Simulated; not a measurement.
Relative stability

Two relaxed structures of C3H6N (charge +1), closed shell (PBE0-D4/def2-TZVP; forces vanish, vibrations not checked).

A:

C1  (-1.353, 0.621, -0.989)
C2  (-0.104, 0.365, -0.628)
N3  (0.167, -0.331, 0.565)
C4  (1.320, -0.638, 1.021)
H5  (-1.551, 1.157, -1.908)
H6  (-2.208, 0.313, -0.396)
H7  (0.774, 0.655, -1.192)
H8  (-0.650, -0.611, 1.106)
H9  (1.397, -1.179, 1.956)
H10  (2.208, -0.353, 0.466)
(Å)

B:

C1  (-1.182, 0.456, -0.936)
C2  (0.066, 0.425, -0.125)
N3  (0.033, -0.126, 1.277)
C4  (0.616, -0.830, 0.433)
H5  (-0.908, 0.478, -1.993)
H6  (-1.816, -0.412, -0.755)
H7  (0.770, 1.245, -0.237)
H8  (-0.265, -0.078, 2.248)
H9  (1.122, -1.787, 0.359)
H10  (-1.746, 1.366, -0.723)
(Å)

Computed with an electronic-structure code (basis: def2-TZVPP); correlated methods freeze the cores. B3LYP uses VWN-RPA correlation.

Q: Which structure is lower at CCSD(T), and by how much? (An estimate is asked for; the value comes from the calculation.)

A: Computed: A, by 1.423 eV (electronic energy, against the other). By their contacts, A is C₃H₆N ([CH2][CH][NH][CH2]), total charge +1 and B is C₃H₆N ([CH3][CH]1[CH][NH]1), total charge +1.

All methods give the same order:

```
   method  E(B) − E(A) (eV)
   PBE-D4             1.376
r2SCAN-D4             1.413
  PBE0-D4             1.313
 B3LYP-D4             1.537
  wB97M-V             1.307
       HF             1.523
      MP2             1.325
     CCSD             1.408
  CCSD(T)             1.423
```

No T1 diagnostic of these runs exceeds 0.015. The restricted Hartree–Fock reference is unstable towards an unrestricted one at one or more of these structures.

Labels in which every atom is bracketed show which atoms are joined, not bond orders.

For scale, one of the runs: CCSD(T)/def2-TZVPP, 208 basis functions, launched by `dft run in.yaml --threads 2 --pin off --events-out ev --progress --plain --max-ram 4352MiB`. The run took 70 s on 2 CPU threads of an Arm Neoverse V2 (shared host), with 2.9 GiB of host memory at its peak.
